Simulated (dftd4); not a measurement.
C2H6, charge -1, doublet, at the geometry of the source list (a state made from the parent by changing its charge; the spin is typed, not shown lowest); D4 for tpssh (dftd4).

Input for dftd4:
```
$ dftd4 mol.xyz --func tpssh --charge -1 --json dftd4.json --noedisp --grad

# file mol.xyz
8

C     -0.75270000     0.10480000    -0.01340000
C      0.75270000    -0.10480000     0.01340000
H     -1.21990000    -0.55900000    -0.73750000
H     -0.99280000     1.13000000    -0.28650000
H     -1.18600000    -0.09780000     0.96360000
H      0.99280000    -1.13000000     0.28650000
H      1.21990000     0.55900000     0.73750000
H      1.18600000     0.09780000    -0.96360000
```

Task: Predict the main parts of the log of this dftd4 run.

Result: 
```
                    ____  _____ _____     ____  _  _
      -------------|  _ \|  ___|_   _|---|  _ \| || |------------
     |             | | | | |_    | | ___ | | | | || |_           |
     |             | |_| |  _|   | ||___|| |_| |__   _|          |
     |             |____/|_|     |_|     |____/   |_|            |
     |             ===================================           |
     |            E. Caldeweyher, S. Ehlert & S. Grimme          |
     |          Mulliken Center for Theoretical Chemistry        |
     |                    University of Bonn                     |
      -----------------------------------------------------------

Rational (Becke-Johnson) damping: tpssh-D4-ATM
---------------------
  s6         1.0000
  s8         1.8590
  s9         1.0000
  a1         0.4429
  a2         4.6023
 alp        16.0000
--------------------

Dispersion energy:      -5.0545415874729E-03 Eh

Gradient norm:           4.2556799588891E-04 Eh/a0
--------------------------------------------------
     #    Z           dE/dx      dE/dy      dE/dz
--------------------------------------------------
     1    6 C    -2.831E-04  3.942E-05 -5.036E-06
     2    6 C     2.831E-04 -3.942E-05  5.036E-06
     3    1 H    -6.676E-06  3.892E-05  3.720E-05
     4    1 H    -1.852E-05 -4.912E-05  1.369E-05
     5    1 H    -8.453E-06  1.488E-05 -5.148E-05
     6    1 H     1.852E-05  4.912E-05 -1.369E-05
     7    1 H     6.676E-06 -3.892E-05 -3.720E-05
     8    1 H     8.453E-06 -1.488E-05  5.148E-05
--------------------------------------------------

Virial:
--------------------------------------------------
      component           x          y          z
--------------------------------------------------
          x       9.435E-04 -1.740E-04  2.222E-05
          y      -1.740E-04 -2.819E-04 -3.104E-06
          z       2.222E-05 -3.104E-06 -3.057E-04
--------------------------------------------------

[Info] Dispersion results written to 'dftd4.txt'
[Info] JSON dump of results written to 'dftd4.json'
```
